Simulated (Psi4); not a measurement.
**P2H2 (phosphanylidenephosphane) at PBE/def2-QZVPP (density fitting, sweep point 12)**

Aim: the vertical ionisation energy of P2H2 (phosphanylidenephosphane) at PBE/def2-QZVPP (density fitting, sweep point 12), from 2 runs. 

The calculation is run with Psi4 1.11.

## 1. The system as given

P2H2 has 4 atoms, charge 0, and is taken as a singlet. As SMILES, `[H]/P=P/[H]`. The coordinates come from a GFN2-xTB relaxation.

Bond lengths: P1–P2 2.016 Å, P1–H3 1.403 Å, P2–H4 1.403 Å. Angles: P1–P2–H4 94.8°, P2–P1–H3 94.8°.

## 2. The energy at PBE/def2-QZVPP (density fitting, sweep point 12)

Contents of h2p2.in:

```
memory 1600 MB

molecule m {
  0 1
  P     -0.024370    -1.003630     0.088350
  P      0.024420     1.003540    -0.088260
  H      1.037260    -1.067570     1.003320
  H     -1.037310     1.067660    -1.003410
  symmetry c1
}

set puream true
set scf_type df
set dft_radial_points 99
set dft_spherical_points 590

E, wfn = energy("pbe/def2-QZVPP", return_wfn=True)
print_variables()
```

Run with:

```bash
$ psi4 h2p2.in h2p2.out -n 1
```

h2p2.out:

```text
[...]
  Running in c1 symmetry.
[...]
  Nuclear repulsion =   76.759456495580409
[...]
  Multiplicity = 1
[...]
  Nalpha       = 16
  Nbeta        = 16
[...]
    Number of basis functions: 200
[...]
   @DF-RKS iter   1:  -683.48153368200656   -1.45817e-01   3.25665e-03 DIIS/ADIIS
[...]
   @DF-RKS iter   8:  -683.60960570995974   -4.62379e-07   3.43002e-07 DIIS
[...]
    Orbital Energies [Eh]
    ---------------------
    Doubly Occupied:
       1A    -76.309196     2A    -76.309184     3A     -6.318272
       4A     -6.318081     5A     -4.535940     6A     -4.535849
       7A     -4.533309     8A     -4.532894     9A     -4.530322
      10A     -4.529755    11A     -0.632098    12A     -0.497924
      13A     -0.327614    14A     -0.324731    15A     -0.255131
      16A     -0.232736
[...]
  @DF-RKS Final Energy:  -683.60960570995974
   => Energetics <=
    Nuclear Repulsion Energy =             76.7594564955804088
    One-Electron Energy =               -1098.0990865734779618
    Two-Electron Energy =                 384.6001679852355437
    DFT Exchange-Correlation Energy =     -46.8701436172976784
    Empirical Dispersion Energy =           0.0000000000000000
    VV10 Nonlocal Energy =                  0.0000000000000000
    Total Energy =                       -683.6096057099597374
[...]
 Multipole Moments:
 ------------------------------------------------------------------------------------
     Multipole            Electronic (a.u.)      Nuclear  (a.u.)        Total (a.u.)
 ------------------------------------------------------------------------------------
 L = 1.  Multiply by 2.5417464519 to convert [e a0] to [Debye]
 Dipole X            :          0.0001497           -0.0000937            0.0000560
 Dipole Y            :         -0.0001925            0.0001686           -0.0000239
 Dipole Z            :          0.0002191           -0.0001686            0.0000504
 Magnitude           :                                                    0.0000791
[...]
```

It took 26 s on 1 thread of AMD EPYC 7R43 (Zen 3), shared host; peak memory 1.4 GiB.

## 3. The doublet cation at the same level

Contents of input.in:

```
memory 1600 mb

molecule molecule1 {
  1 2
  P     -0.024370    -1.003630     0.088350
  P      0.024420     1.003540    -0.088260
  H      1.037260    -1.067570     1.003320
  H     -1.037310     1.067660    -1.003410
  symmetry c1
}

set {
  basis def2-QZVPP
  reference uks
  puream true
  scf_type df
  dft_radial_points 99
  dft_spherical_points 590
  maxiter 150
}

E, wfn = energy('pbe', return_wfn=True)
print_variables()
```

Run with:

```bash
$ psi4 -i input.in -o input.out -n 1
```

input.out:

```text
[...]
  Running in c1 symmetry.
[...]
  Nuclear repulsion =   76.759456495580409
[...]
  Multiplicity = 2
[...]
  Nalpha       = 16
  Nbeta        = 15
[...]
    Number of basis functions: 200
[...]
   @DF-UKS iter   1:  -683.19353629671264    1.42180e-01   2.76105e-03 DIIS/ADIIS
[...]
   @DF-UKS iter   9:  -683.25920240501239   -4.13262e-08   1.66023e-07 DIIS
[...]
   @S^2 Observed:                7.560545579E-01
[...]
    Orbital Energies [Eh]
    ---------------------
    Alpha Occupied:
       1A    -76.597150     2A    -76.597136     3A     -6.603045
       4A     -6.602858     5A     -4.821146     6A     -4.820320
       7A     -4.819148     8A     -4.819059     9A     -4.815713
      10A     -4.815564    11A     -0.896640    12A     -0.761335
      13A     -0.595242    14A     -0.578677    15A     -0.511901
      16A     -0.502391
    Alpha Virtual:
      17A     -0.386638    18A     -0.256829    19A     -0.243849
      20A     -0.203197    21A     -0.135111    22A     -0.122548
      23A     -0.112574    24A     -0.107260    25A     -0.095750
[...]
  @DF-UKS Final Energy:  -683.25920240501239
   => Energetics <=
    Nuclear Repulsion Energy =             76.7594564955804088
    One-Electron Energy =               -1089.3377410210271137
    Two-Electron Energy =                 375.8963456219506725
    DFT Exchange-Correlation Energy =     -46.5772635015163061
    Empirical Dispersion Energy =           0.0000000000000000
    VV10 Nonlocal Energy =                  0.0000000000000000
    Total Energy =                       -683.2592024050123882
[...]
 Multipole Moments:
 ------------------------------------------------------------------------------------
     Multipole            Electronic (a.u.)      Nuclear  (a.u.)        Total (a.u.)
 ------------------------------------------------------------------------------------
 L = 1.  Multiply by 2.5417464519 to convert [e a0] to [Debye]
 Dipole X            :          0.0000591           -0.0000937           -0.0000346
 Dipole Y            :         -0.0000967            0.0001686            0.0000720
 Dipole Z            :          0.0001071           -0.0001686           -0.0000616
 Magnitude           :                                                    0.0001009
[...]
```

It took 48 s on 1 thread of AMD EPYC 7R43 (Zen 3), shared host; peak memory 1.4 GiB.

## 4. Outcome

At PBE/def2-QZVPP (density fitting, sweep point 12):

| quantity | value |
| --- | --- |
| singlet P2H2: total energy | -683.60961 Eh |
| singlet P2H2: dipole moment | 0.00 D |
| singlet P2H2: HOMO energy | -6.33 eV |
| singlet P2H2: LUMO energy | -3.71 eV |
| singlet P2H2: HOMO–LUMO gap | 2.62 eV |
| doublet cation: total energy | -683.25920 Eh |
| doublet cation: HOMO energy (highest over α and β) | -13.53 eV |
| doublet cation: LUMO energy (lowest over α and β) | -12.74 eV |
| doublet cation: ⟨S²⟩ | 0.756 |
| vertical ionisation energy (to the doublet cation) | 9.535 eV |

In words: The vertical ionisation energy comes to 9.53 eV (920 kJ/mol). The negative HOMO energy of the first species, 6.33 eV, lies 3.20 eV below that difference.
